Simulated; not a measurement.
We consider bcc Fe, described by LDA (plane waves, PAW).

Numerical settings: plane-wave cutoff 500 eV, 24×24×1 k mesh (along the axes of the cell as run), Fermi–Dirac smearing 0.1 eV, scalar-relativistic PAW data made under PBE.

Task: Give the computed surface energy of the (110) face and work function of the (110) face.

Result: 
- surface energy of the (110) face = 3.18 J/m²
- work function of the (110) face = 5.25 eV

The slab of 8 atoms is relaxed and unreconstructed.

Computed values are for the static lattice.

The result took about 60 core-minutes (a rough figure).
